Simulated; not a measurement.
# Molecular dynamics of F₂H₂Si

Input file:

```yaml
crystal:
  periodic: [false, false, false]
  atoms:
    - { symbol: Si, position_ang: [-0.305937, 0.031944, 0.315698] }
    - { symbol: H, position_ang: [0.983898, -0.056501, 1.364823] }
    - { symbol: F, position_ang: [1.630943, 0.019991, 0.411092] }
    - { symbol: H, position_ang: [-0.525933, 1.170826, -0.646575] }
    - { symbol: F, position_ang: [-0.601069, -1.272262, -0.608638] }
basis:
  gaussian: { orbitals: def2-SVP }
hamiltonian:
  xc: pbe0
  dispersion: d4
md:
  timestep: 0.5
  n_steps: 200
  ensemble: nve
  temperature: 300.0
  initial_velocities: maxwell_boltzmann
  seed: 10644
```

Run as:

```bash
$ dft run input.yaml --threads 1 --pin off --max-ram 2048MiB --backend cpu --events-out ev --progress --plain --runs-dir out
```

It starts at the highest image of a converged band, a first-order saddle point between two minima.

Output, in part (step lines, the closing report, with atoms numbered from 0):

```
md step     0: t =     0.00 fs  T =   300.0 K  F+E_penalty+E_count = -13327.83729043 eV  E_kin = 0.116334 eV  conserved = -13327.72095643 eV  (24 SCF iters)
md step     1: t =     0.50 fs  T =   301.3 K  F+E_penalty+E_count = -13327.83778747 eV  E_kin = 0.116846 eV  conserved = -13327.72094195 eV  (27 SCF iters)
md step     2: t =     1.00 fs  T =   305.1 K  F+E_penalty+E_count = -13327.83923703 eV  E_kin = 0.118322 eV  conserved = -13327.72091493 eV  (27 SCF iters)
md step     3: t =     1.50 fs  T =   312.5 K  F+E_penalty+E_count = -13327.84203919 eV  E_kin = 0.121163 eV  conserved = -13327.72087605 eV  (28 SCF iters)
md step     4: t =     2.00 fs  T =   324.8 K  F+E_penalty+E_count = -13327.84678564 eV  E_kin = 0.125959 eV  conserved = -13327.72082622 eV  (27 SCF iters)
md step     5: t =     2.50 fs  T =   344.2 K  F+E_penalty+E_count = -13327.85424704 eV  E_kin = 0.133480 eV  conserved = -13327.72076660 eV  (27 SCF iters)
md step     6: t =     3.00 fs  T =   373.0 K  F+E_penalty+E_count = -13327.86535632 eV  E_kin = 0.144658 eV  conserved = -13327.72069828 eV  (27 SCF iters)
md step     7: t =     3.50 fs  T =   414.1 K  F+E_penalty+E_count = -13327.88119684 eV  E_kin = 0.160575 eV  conserved = -13327.72062135 eV  (27 SCF iters)
[... lines left out ...]
Total energy: -13330.13749914 eV, -489.8735176018 hartree
Atom 0 at    -0.119007     0.001158     0.346406 Å, force    -2.829363     1.808946     1.618046 eV/Å
Atom 1 at    -0.802776    -0.225845     1.791378 Å, force     1.255381    -0.192004    -1.530821 eV/Å
Atom 2 at     1.481033     0.055717     0.254321 Å, force    -0.024205    -0.104968     0.032675 eV/Å
Atom 3 at    -0.755184     1.759771     0.202996 Å, force     1.141137    -3.053653    -0.570982 eV/Å
Atom 4 at    -0.620534    -1.284740    -0.564970 Å, force     0.457050     1.541679     0.451083 eV/Å
Dipole moment:    -0.093085     0.113232     0.105608 e Å
```

The steps, from the saved trajectory:

| time (fs) | T (K) | potential energy less start (eV) | conserved less start (meV/atom) |
| --- | --- | --- | --- |
| 0.0 | 300 | 0.000 | 0.00 |
| 3.0 | 373 | -0.028 | 0.05 |
| 6.0 | 931 | -0.244 | 0.17 |
| 9.0 | 2891 | -1.004 | 0.19 |
| 12.0 | 6315 | -2.335 | -0.54 |
| 15.0 | 7837 | -2.927 | -0.73 |
| 18.0 | 6576 | -2.436 | -0.37 |
| 21.0 | 4571 | -1.657 | -0.20 |
| 24.0 | 3225 | -1.134 | 0.01 |
| 27.0 | 3610 | -1.287 | -0.77 |
| 30.0 | 2803 | -0.967 | 0.71 |
| 33.0 | 5708 | -2.106 | -1.66 |
| 36.0 | 4544 | -1.647 | -0.20 |
| 39.0 | 3316 | -1.170 | -0.01 |
| 42.0 | 4278 | -1.542 | 0.07 |
| 45.0 | 6940 | -2.581 | -1.18 |
| 48.0 | 4952 | -1.802 | 0.41 |
| 51.0 | 5016 | -1.835 | -1.12 |
| 54.0 | 4039 | -1.450 | -0.15 |
| 57.0 | 3298 | -1.162 | -0.01 |
| 60.0 | 3870 | -1.386 | -0.29 |
| 63.0 | 3881 | -1.393 | -0.74 |
| 66.0 | 2713 | -0.934 | 0.34 |
| 69.0 | 4769 | -1.734 | -0.29 |
| 72.0 | 7056 | -2.623 | -0.60 |
| 75.0 | 7566 | -2.821 | -0.68 |
| 78.0 | 5618 | -2.065 | -0.55 |
| 81.0 | 3299 | -1.163 | 0.02 |
| 84.0 | 2803 | -0.974 | -0.57 |
| 87.0 | 999 | -0.269 | 0.35 |
| 90.0 | 2714 | -0.939 | -0.56 |
| 93.0 | 4408 | -1.596 | -0.59 |
| 96.0 | 5131 | -1.875 | -0.30 |
| 99.0 | 6231 | -2.303 | -0.52 |

All steps were run. The conserved energy stayed within 1.8 meV per atom of its start (net change -0.4 meV per atom), so the integration is sound. The kinetic energy rose, since the run started high on the potential surface and went downhill. It ends in pieces (F2HSi + H), so much of that is their flight and rotation, not heat. A run of 0.1 ps of so small a system gives no equilibrium averages. The orbitals stay closed-shell, which can raise the energy where a bond breaks towards radicals; this wasn't checked here.

Between its relaxed ends the band would form H2–F3 and break Si1–H2, Si1–F3. These pairs go: H2–F3 1.15 → 2.77 Å, Si1–H2 1.66 → 1.61 Å, Si1–F3 1.94 → 1.60 Å. In the last frame they stand as before the step (other bonds may differ from the relaxed reactants and products). Also parted: Si1–H4 1.51 → 1.88 Å. It ends as F2HSi + H. Pairs count as bonded within 1.25 times the sum of covalent radii (0.12 Å more for H–H).

Last frame:

```xyz
5
Properties=species:S:1:pos:R:3
Si -0.119 0.001 0.346
H -0.803 -0.226 1.791
F 1.481 0.056 0.254
H -0.755 1.760 0.203
F -0.621 -1.285 -0.565
```

Time of the run: 3.4 min on 1 thread of Arm Neoverse V2 (shared host), peak memory 0.098 GiB.
